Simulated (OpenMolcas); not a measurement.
# BH2F (SMILES BF), step by step

Wanted: the energy (UHF/STO-3G), then the energy (CASSCF(2,2)/STO-3G), then the energy (CASPT2(2,2)/STO-3G), then a single-point energy (SC-NEVPT2(2,2)/STO-3G), then the energy (MRCI(2,2)/STO-3G) of BH2F. 

The calculation is run with OpenMolcas 26.06.

2 further runs of the same task are left out: 1 for a known fault of the program, 1 set aside as unsound or not needed.

## (1) The molecule

The species is BH2F (4 atoms), meant as a singlet with charge 0. As SMILES, `BF`. The B1–H3 distance was set to 2.994 Å, away from the relaxed value. At this shape a bond of the SMILES string is far longer than usual.

Bond lengths: B1–F2 1.317 Å, B1–H4 1.198 Å. Angles: F2–B1–H4 117.8°.

## (2) The energy at UHF/STO-3G (run 1)

step1.input

```
&GATEWAY
BasLib=$CurrDir
Coord
4
angstrom
B        1.450500       0.963650      -0.356300
F        2.539000       0.670950       0.324400
H       -1.012500      -0.649100       0.186200
H        1.512000       1.857250      -1.151100
Basis=STO-3G
Group=NoSym
&SEWARD
&SCF
UHF
Scramble=0.25
PrOrbitals=1 1
```

The basis set STO-3G is read from a file made from the Basis Set Exchange's data (not shown).

Command:

```
$ export MOLCAS_MEM=1860
$ pymolcas step1.input > step1.log
```

Standard output:

```text
--- Start Module: gateway ---
[...]
--- Stop Module: gateway /rc=_RC_ALL_IS_WELL_ ---
--- Start Module: seward ---
[...]
      Basis functions           12
--- Stop Module: seward /rc=_RC_ALL_IS_WELL_ ---
--- Start Module: scf ---
[...]
       Convergence after  22 Iterations
[...]
::    Total SCF energy                               -123.4136136418
[...]
      Total spin, S                                     0.6126615460
[...]
      Total electronic charge=   16.000000
      Total            charge=   -0.000000
[...]
      Dipole Moment (debye):
      Origin of the operator (angstrom)=    2.0207    0.7674    0.0396
                   X= -3.0908E-01               Y= -1.0425E-01               Z= -2.1750E-02           Total=  3.2691E-01
      Quadrupole Moment (debye*angstrom):
[...]
--- Stop Module: scf /rc=_RC_ALL_IS_WELL_ ---
[...]
```

Wall time 1.9 s (1 thread of Arm Neoverse V1, shared host); peak memory 0.37 GiB.

## (3) A single-point energy at CASSCF(2,2)/STO-3G (run 2)

step2.input

```
&GATEWAY
  BasLib
  $CurrDir
  Coord
  4
  angstrom
  B        1.450500       0.963650      -0.356300
  F        2.539000       0.670950       0.324400
  H       -1.012500      -0.649100       0.186200
  H        1.512000       1.857250      -1.151100
  Basis
  STO-3G
  Group
  NoSym

&SEWARD

&RASSCF
  FileOrb
  $CurrDir/step1.UnaOrb
  Spin
  1
  Nactel
  2 0 0
  Inactive
  7
  Ras2
  2
  OrbListing
  Nothing
  OrbAppear
  Compact
```

The basis set STO-3G is read from a file made from the Basis Set Exchange's data (not shown).

Command:

```
$ export MOLCAS_MEM=1860
$ pymolcas step2.input > step2.log
```

Standard output:

```text
--- Start Module: gateway ---
[...]
--- Stop Module: gateway /rc=_RC_ALL_IS_WELL_ ---
--- Start Module: seward ---
[...]
      Basis functions           12
--- Stop Module: seward /rc=_RC_ALL_IS_WELL_ ---
--- Start Module: rasscf ---
[...]
      Number of active orbitals                  2
[...]
      Spin quantum number                      0.0
[...]
      Active orbitals                            2
[...]
      Number of CSFs                             3
[...]
      Number of root(s) required                 1
[...]
      Convergence after  7 iterations
[...]
      printout of CI-coefficients larger than  0.05 for root  1
      energy=    -123.416200
      conf/sym  11     Coeff  Weight
             1  20  -0.78765 0.62039
             3  02   0.61612 0.37961
      Natural orbitals and occupation numbers for root  1
      sym 1:   1.240785   0.759215
      ************************************************************************************************************************
      *                                                    Final results                                                     *
[...]
::    RASSCF root number  1 Total energy:   -123.41620003
[...]
      Total electronic charge=   16.000000
      Total            charge=   -0.000000
[...]
      Dipole Moment (debye):
      Origin of the operator (angstrom)=    2.0207    0.7674    0.0396
                   X= -2.8323E-01               Y= -7.7504E-02               Z= -3.6429E-02           Total=  2.9589E-01
      Quadrupole Moment (debye*angstrom):
[...]
--- Stop Module: rasscf /rc=_RC_ALL_IS_WELL_ ---
[...]
```

It took 1.6 s on 1 thread of Arm Neoverse V1, shared host; peak memory 0.37 GiB.

## (4) The energy at CASPT2(2,2)/STO-3G (run 3)

step3.inp

```
* BFH2 CASPT2

&GATEWAY
 BasLib
 $CurrDir
 Coord
 4
 angstrom
 B        1.450500       0.963650      -0.356300
 F        2.539000       0.670950       0.324400
 H       -1.012500      -0.649100       0.186200
 H        1.512000       1.857250      -1.151100
 Basis
 STO-3G
 Group
 NoSym

&SEWARD

&RASSCF
 FileOrb
 $CurrDir/step2.RasOrb
 Spin
 1
 Nactel
 2 0 0
 Inactive
 7
 Ras2
 2
 OrbListing
 Nothing
 OrbAppear
 Compact

&CASPT2
 Imaginary
 0.1
 Frozen
 2
```

The basis set STO-3G is read from a file made from the Basis Set Exchange's data (not shown).

Command:

```
$ export MOLCAS_MEM=1860
$ pymolcas step3.inp > step3.log
```

Standard output:

```text
--- Start Module: gateway ---
[...]
--- Stop Module: gateway /rc=_RC_ALL_IS_WELL_ ---
[...]
      Basis functions           12
[...]
--- Start Module: rasscf ---
[...]
      Number of active orbitals                  2
[...]
      Spin quantum number                      0.0
[...]
      Active orbitals                            2
[...]
      Number of CSFs                             3
[...]
      Number of root(s) required                 1
[...]
      Convergence after  4 iterations
[...]
      printout of CI-coefficients larger than  0.05 for root  1
      energy=    -123.416200
      conf/sym  11     Coeff  Weight
             1  20  -0.78765 0.62039
             3  02   0.61612 0.37961
      Natural orbitals and occupation numbers for root  1
      sym 1:   1.240784   0.759216
      ************************************************************************************************************************
      *                                                    Final results                                                     *
[...]
::    RASSCF root number  1 Total energy:   -123.41620003
[...]
      Total electronic charge=   16.000000
      Total            charge=   -0.000000
[...]
      Dipole Moment (debye):
      Origin of the operator (angstrom)=    2.0207    0.7674    0.0396
                   X= -2.8323E-01               Y= -7.7495E-02               Z= -3.6437E-02           Total=  2.9589E-01
      Quadrupole Moment (debye*angstrom):
[...]
--- Stop Module: rasscf /rc=_RC_ALL_IS_WELL_ ---
--- Start Module: caspt2 ---
[...]
      E2 (Variational):          -0.0535725212
      Total energy:            -123.4697725468
[...]
      Reference weight:           0.97569
[...]
::    CASPT2 Root  1     Total energy:   -123.46977255
[...]
--- Stop Module: caspt2 /rc=_RC_ALL_IS_WELL_ ---
[...]
```

Wall time 1.6 s (1 thread of Arm Neoverse V1, shared host); peak memory 0.37 GiB.

## (5) The energy at SC-NEVPT2(2,2)/STO-3G (run 4)

step4.inp

```
>>> EXPORT MOLCAS_PRINT=2

&GATEWAY
 BasLib = $CurrDir
 Coord
 4
 angstrom
 B        1.450500       0.963650      -0.356300
 F        2.539000       0.670950       0.324400
 H       -1.012500      -0.649100       0.186200
 H        1.512000       1.857250      -1.151100
 Basis = STO-3G
 Group = NoSym

&SEWARD

&RASSCF
 FileOrb = $CurrDir/step2.RasOrb
 Spin = 1
 Nactel = 2 0 0
 Inactive = 7
 Ras2 = 2
 OrbListing = Nothing
 OrbAppear = Compact

&CASPT2
 SC-NEVPT2
 Frozen = 2
```

The basis set STO-3G is read from a file made from the Basis Set Exchange's data (not shown).

Command:

```
$ export MOLCAS_MEM=1860
$ pymolcas step4.inp > step4.log
```

Standard output:

```text
--- Start Module: gateway ---
[...]
--- Stop Module: gateway /rc=_RC_ALL_IS_WELL_ ---
[...]
      Basis functions           12
[...]
--- Start Module: rasscf ---
[...]
      Number of active orbitals                  2
[...]
      Spin quantum number                      0.0
[...]
      Active orbitals                            2
[...]
      Number of CSFs                             3
[...]
      Number of root(s) required                 1
[...]
      Convergence after  4 iterations
[...]
      printout of CI-coefficients larger than  0.05 for root  1
      energy=    -123.416200
      conf/sym  11     Coeff  Weight
             1  20  -0.78765 0.62039
             3  02   0.61612 0.37961
      Natural orbitals and occupation numbers for root  1
      sym 1:   1.240784   0.759216
      ************************************************************************************************************************
      *                                                    Final results                                                     *
[...]
::    RASSCF root number  1 Total energy:   -123.41620003
[...]
      Total electronic charge=   16.000000
      Total            charge=   -0.000000
[...]
      Dipole Moment (debye):
      Origin of the operator (angstrom)=    2.0207    0.7674    0.0396
                   X= -2.8323E-01               Y= -7.7495E-02               Z= -3.6437E-02           Total=  2.9589E-01
      Quadrupole Moment (debye*angstrom):
[...]
--- Stop Module: rasscf /rc=_RC_ALL_IS_WELL_ ---
--- Start Module: caspt2 ---
[...]
      E2 (Variational):          -0.0524732201
[...]
      E2 (Variational):          -0.0524622913
      Total energy:            -123.4686623169
[...]
      Reference weight:           0.97668
[...]
::    SC-NEVPT2 Root  1     Total energy:   -123.46866232
[...]
--- Stop Module: caspt2 /rc=_RC_ALL_IS_WELL_ ---
[...]
```

It took 1.6 s on 1 thread of Arm Neoverse V1, shared host; peak memory 0.37 GiB.

## (6) A single-point energy at MRCI(2,2)/STO-3G (run 5)

step5.input

```
&GATEWAY
  BasLib=$CurrDir
  Coord
  4
  angstrom
  B        1.450500       0.963650      -0.356300
  F        2.539000       0.670950       0.324400
  H       -1.012500      -0.649100       0.186200
  H        1.512000       1.857250      -1.151100
  Basis=STO-3G
  Group=NoSym

&SEWARD

&RASSCF
  FileOrb=$CurrDir/step2.RasOrb
  Spin=1
  Nactel=2 0 0
  Inactive=7
  Ras2=2
  OrbListing=Nothing
  OrbAppear=Compact

&MOTRA
  LumOrb
  Frozen=2

&GUGA
  Electrons=12
  Spin=1
  Inactive=5
  Active=2
  CIAll=1

&MRCI
  SDCI
```

The basis set STO-3G is read from a file made from the Basis Set Exchange's data (not shown).

Command:

```
$ export MOLCAS_MEM=1860
$ pymolcas step5.input > step5.log
```

Standard output:

```text
--- Start Module: gateway ---
[...]
--- Stop Module: gateway /rc=_RC_ALL_IS_WELL_ ---
[...]
      Basis functions           12
[...]
      Number of active orbitals                  2
[...]
      Spin quantum number                      0.0
[...]
      Active orbitals                            2
[...]
      Number of CSFs                             3
[...]
      Number of root(s) required                 1
[...]
      Convergence after  4 iterations
[...]
      printout of CI-coefficients larger than  0.05 for root  1
      energy=    -123.416200
      conf/sym  11     Coeff  Weight
             1  20  -0.78765 0.62039
             3  02   0.61612 0.37961
      Natural orbitals and occupation numbers for root  1
      sym 1:   1.240784   0.759216
      ************************************************************************************************************************
      *                                                    Final results                                                     *
[...]
::    RASSCF root number  1 Total energy:   -123.41620003
[...]
      Dipole Moment (debye):
      Origin of the operator (angstrom)=    2.0207    0.7674    0.0396
                   X= -2.8323E-01               Y= -7.7495E-02               Z= -3.6437E-02           Total=  2.9589E-01
      Quadrupole Moment (debye*angstrom):
[...]
--- Start Module: guga ---
[...]
--- Stop Module: guga /rc=_RC_ALL_IS_WELL_ ---
[...]
       (But an ACPF correction will be computed)
       USE THE DEFAULT ACPF G-VALUE GFAC=  0.16666666666666666
[...]
                      CI ENERGY:  -123.48218641
[...]
                ACPF CORRECTION:    -0.00275921
[...]
      Total electronic charge=   16.000000
      Total            charge=   -0.000000
[...]
     ACPF CORRECTION:     -0.00275921
[...]
  CI State   1     Total energy:   -123.48218641     QDav:     -0.00333898     QACPF:     -0.00275921
[...]
```

Run time: 1.7 s. Hardware: 1 thread of Arm Neoverse V1, shared host; peak memory 0.37 GiB.

## (7) Outcome

| quantity | value |
| --- | --- |
| run 1, UHF/STO-3G: total energy | -123.41361 Eh |
| run 1, UHF/STO-3G: dipole moment | 0.33 D |
| run 1, UHF/STO-3G: HOMO energy | -7.55 eV |
| run 1, UHF/STO-3G: LUMO energy | 7.47 eV |
| run 1, UHF/STO-3G: HOMO–LUMO gap | 15.02 eV |
| run 1, UHF/STO-3G: ⟨S²⟩ | 0.988 |
| run 2, CASSCF(2,2)/STO-3G: total energy | -123.41620 Eh |
| run 2, CASSCF(2,2)/STO-3G: dipole moment (CASSCF density) | 0.30 D |
| run 3, CASPT2(2,2)/STO-3G: total energy | -123.46977 Eh |
| run 3, CASPT2(2,2)/STO-3G: dipole moment (CASSCF density) | 0.30 D |
| run 4, SC-NEVPT2(2,2)/STO-3G: total energy | -123.46866 Eh |
| run 4, SC-NEVPT2(2,2)/STO-3G: dipole moment (CASSCF density) | 0.30 D |
| run 5, MRCI(2,2)/STO-3G: total energy | -123.48219 Eh |
| run 5, MRCI(2,2)/STO-3G: dipole moment (CASSCF density) | 0.30 D |

In words: ⟨S²⟩ (run 1, UHF/STO-3G) is 0.99 where a pure singlet has 0.00: the reference is spin-contaminated. Mulliken charges (run 1, UHF/STO-3G) run from -0.18 on F2 to +0.27 on B1; they depend strongly on the basis. Mulliken charges (run 2, CASSCF(2,2)/STO-3G) run from -0.18 on F2 to +0.27 on B1; they depend strongly on the basis. Mulliken charges (run 4, SC-NEVPT2(2,2)/STO-3G) of the CASSCF density run from -0.18 on F2 to +0.27 on B1; they depend strongly on the basis. Mulliken charges (run 5, MRCI(2,2)/STO-3G) of the CASSCF density run from -0.18 on F2 to +0.27 on B1.
